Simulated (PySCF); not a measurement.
# SiO2 (silicon dioxide molecule) at 6 levels

Wanted: a comparison of 6 runs (HF/STO-3G, B3LYP/cc-pVTZ, M06-2X/cc-pVTZ, M06-L/cc-pVTZ, PBE/cc-pVTZ, r2SCAN/cc-pVTZ) of SiO2 (silicon dioxide molecule). The job is set up through a Python script.

The calculation is run with PySCF 2.14.0.

3 further runs of the same task are left out: 3 set aside as unsound or not needed.

## Step 1: The molecule

The species is SiO2 (3 atoms), meant as a singlet with charge 0. As SMILES, `O=[Si]=O`. One bond was lengthened or shortened from a relaxed shape.

Bond lengths: O1–Si2 1.958 Å, Si2–O3 1.506 Å. Angles: O1–Si2–O3 180.0°.

## Step 2: A single-point energy at HF/STO-3G (run 1)

Contents of run.py:

```python
from pyscf import gto

molecule = gto.Mole()
molecule.atom = '''
O        0.907039       1.598457       0.674378
Si      -0.000010       0.000000       0.000000
O       -0.697730      -1.229610      -0.518760
'''
molecule.verbose = 3
molecule.spin = 0
molecule.max_memory = 1860
molecule.basis = 'sto-3g'
molecule.build()

myscf = molecule.RHF()
myscf.conv_tol = 1e-10
myscf.kernel()
if not myscf.converged:
    myscf = myscf.newton().run(myscf.mo_coeff, myscf.mo_occ)

e_final = myscf.e_tot
print('E = %.10f Eh' % e_final)
```

On the command line:

```bash
$ OMP_NUM_THREADS=1 python run.py
```

The program printed:

```text
converged SCF energy = -433.100513776294
E = -433.1005137763 Eh
```

It took 0.64 s on 1 thread of Arm Neoverse V2, shared host; peak memory 0.14 GiB.

## Step 3: The energy at B3LYP/cc-pVTZ (run 2)

Contents of start.xyz:

```xyz
3
O2Si
O      0.907039     1.598457     0.674378
Si    -0.000010     0.000000     0.000000
O     -0.697730    -1.229610    -0.518760
```

Contents of calc.py:

```python
from pyscf import gto, dft

mol = gto.Mole()
mol.atom = 'start.xyz'
mol.basis = 'cc-pvtz'
mol.max_memory = 1860
mol.verbose = 4
mol.spin = 0
mol.build()

mf = dft.RKS(mol)
mf.xc = 'b3lyp'
mf.conv_tol = 1e-10
mf.grids.level = 5
mf.kernel()
if not mf.converged:
    mf = mf.newton().run(mf.mo_coeff, mf.mo_occ)

etot = mf.e_tot
print('E(%s) = %.9f' % ('B3LYP', etot))
```

On the command line:

```bash
$ OMP_NUM_THREADS=1 python calc.py
```

The program printed:

```text
PySCF version 2.14.0

[INPUT] num. atoms = 3
[INPUT] num. electrons = 30
[INPUT] charge = 0
[INPUT] spin (= nelec alpha-beta = 2S) = 0
[INPUT] symmetry False subgroup None
[INPUT] Mole.unit = angstrom
[INPUT] Symbol           X                Y                Z      unit          X                Y                Z       unit  Magmom
[INPUT]  1 O      0.907039000000   1.598457000000   0.674378000000 AA    1.714055294299   3.020645951894   1.274389724432 Bohr   0.0
[INPUT]  2 Si    -0.000010000000   0.000000000000   0.000000000000 AA   -0.000018897261   0.000000000000   0.000000000000 Bohr   0.0
[INPUT]  3 O     -0.697730000000  -1.229610000000  -0.518760000000 AA   -1.318518608893  -2.323626140026  -0.980314324379 Bohr   0.0

[... 64 lines left out ...]
converged SCF energy = -439.941542888394
E(B3LYP) = -439.941542888
```

Run time: 11 s. Hardware: 1 thread of Arm Neoverse V2, shared host; peak memory 0.48 GiB.

Runs 3 to 5 aren't shown in full; the table further down has their settings and results.

## Step 4: A single-point energy at r2SCAN/cc-pVTZ (run 6)

Contents of geometry.xyz:

```xyz
3

O      0.907039     1.598457     0.674378
Si    -0.000010     0.000000     0.000000
O     -0.697730    -1.229610    -0.518760
```

Contents of run.py:

```python
from pyscf import gto, dft

mol = gto.M(
    atom='geometry.xyz',
    charge=0,
    basis='cc-pvtz',
    verbose=3,
    max_memory=1860,
)

calc0 = dft.RKS(mol, xc='r2scan')
calc0.conv_tol = 1e-10
calc0.grids.level = 5
calc0.kernel()
if not calc0.converged:
    calc0 = calc0.newton().run(calc0.mo_coeff, calc0.mo_occ)

e_final = calc0.e_tot
print('E = %.10f Eh' % e_final)
```

On the command line:

```bash
$ OMP_NUM_THREADS=1 python run.py
```

The program printed:

```text
converged SCF energy = -439.82893664322
E = -439.8289366432 Eh
```

Wall time 22 s (1 thread of Arm Neoverse V2, shared host); peak memory 0.51 GiB.

## Step 5: Overview of the runs

```tsv
run	level	integration grid	energy (Eh)	dipole moment (D)	HOMO energy (eV)	LUMO energy (eV)	wall time
1	HF/STO-3G	–	-433.100514	0.27	-8.13	6.91	0.64 s
2	B3LYP/cc-pVTZ	5	-439.941543	0.87	-8.52	-4.71	11 s
3	M06-2X/cc-pVTZ	5	-439.839226	0.85	-10.51	-3.46	21 s
4	M06-L/cc-pVTZ	5	-439.889267	0.92	-7.39	-5.04	22 s
5	PBE/cc-pVTZ	5	-439.640820	0.94	-7.19	-5.42	9.9 s
6	r2SCAN/cc-pVTZ	5	-439.828937	0.96	-7.55	-5.30	22 s
```

## Step 6: Results

```
            quantity          value
 run 6: total energy  -439.82894 Eh
run 6: dipole moment         0.96 D
  run 6: HOMO energy       -7.55 eV
  run 6: LUMO energy       -5.30 eV
run 6: HOMO–LUMO gap        2.25 eV
```

In words: The dipole moment (its size) runs from 0.27 D (HF/STO-3G) to 0.96 D (r2SCAN/cc-pVTZ). The two ends differ in method and basis. The HOMO–LUMO gap runs from 1.77 eV (PBE/cc-pVTZ) to 15.04 eV (HF/STO-3G). Totals of different functionals can't be ranked against each other. In run 1 the basis is minimal, so the values are rough. All runs together took 86 s, the longest 22 s.
